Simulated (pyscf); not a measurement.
Optimised with ωB97X-D3(BJ)/def2-SVP in PySCF.

Question: For methane (CH₄) + germylene (GeH₂) [singlet] + Cl atom (Cl•) → H₃C–GeH₂• + hydrogen chloride (HCl), a concerted three-body step in which Cl takes an H atom from methane while the carbon binds to Ge (doublet surface; C–H broken, C–Ge, Cl–H formed), PBE/def2-TZVP gives ΔE‡ = -0.78 eV and ΔE = -2.32 eV (zero: the separated reactants). In which direction and how far do B3LYP-D3(BJ)/def2-TZVP, M06-2X/def2-TZVP, ωB97M-D3(BJ)/def2-TZVP move these?

Answer: B3LYP-D3(BJ): ΔE‡ = -0.33 eV, ΔE = -2.04 eV; M06-2X: ΔE‡ = -0.12 eV, ΔE = -2.34 eV; ωB97M-D3(BJ): ΔE‡ = 0.05 eV, ΔE = -2.15 eV. PBE's barrier lies under all of them, by 0.45 to 0.83 eV. Its reaction energy lies among theirs. Low barriers are usual for a GGA, whose delocalisation error favours stretched bonds. On the reactant side the descent ends in a complex, which lies under both the separated species and the saddle at ωB97X-D3(BJ)/def2-TZVP. At M06-2X the saddle lies under the separated reactants, which points to a path from their complex (located at ωB97X-D3(BJ) alone). At PBE, B3LYP-D3(BJ) this geometry lies under the reactants; that is no barrier but a single point on another level's saddle; such a level's own saddle, if it has one, may lie at another geometry. This is the saddle that the search found; another between the same sides may lie lower. Left out: the spin-orbit lowering of Cl. Elements up to Kr have no core potential and no relativistic terms here.
